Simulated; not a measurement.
Consider the substitution at a C–S bond: `N=CSCO` + `C=N` → `C=NC=N` + `OCS`.

Calculated with an electronic-structure code (gas phase, PBE0-D4/def2-TZVP geometries, no zero-point term in ΔE). CCSD(T)/CBS adds triple-zeta CCSD(T) − MP2 to the extrapolated MP2 energy (def2 sets, frozen cores). This one scheme is used for every species. DFT in def2-TZVPP. B3LYP here is the variant with VWN-RPA as its local correlation; programs differ in this. Each species was taken in one conformer, which may not be the lowest.

(1) Is it downhill or uphill in electronic energy at CCSD(T)/CBS, and by how much? (Estimate.)

(2) What do these levels give: B3LYP-D4, r2SCAN0-D4, ωB97X-V, PBE, LC-ωPBE, MP2/def2-SVP? (An estimate is asked.)

(3) What do rigid-rotor, harmonic-oscillator terms from PBE0-D4/def2-TZVP frequencies (298.15 K, 1 bar) make of the CCSD(T)/CBS value? (An estimate is asked.)

Largest T1 diagnostic among the species: 0.014.

Results:

(1) The calculation gave: Uphill: ΔE = +0.14 eV.

(2) Computed: B3LYP-D4 0.14, r2SCAN0-D4 0.13, ωB97X-V 0.11, PBE 0.17, LC-ωPBE 0.09, MP2/def2-SVP 0.08 eV.

(3) The calculation gave: ΔZPE = -0.06 eV, ΔH = +0.07 eV, ΔS = 10 J/(mol·K), ΔG = +0.04 eV.

From BLYP to BHLYP (50 % exact exchange), in def2-TZVPP and without D4, ΔE moves by −0.10 eV. Leaving LDA and LC-ωPBE aside and taking each functional with its dispersion term where it has one, the values, not all of them listed here, spread over 0.17 eV, from BHLYP-D4 to revPBE-D4.

Wall-clock times of runs on species here (5 to 10 atoms): revPBE-D4/def2-TZVPP single point (4 runs), 0.95 to 2.1 s each; PBE0-D4/def2-TZVP vibrational analysis (4 runs), 11 s to 2.2 min each. They ran on 2 to 4 threads of Intel Xeon Platinum 8488C (where recorded). Some hosts were shared, so the times are rough. The program was a development build.
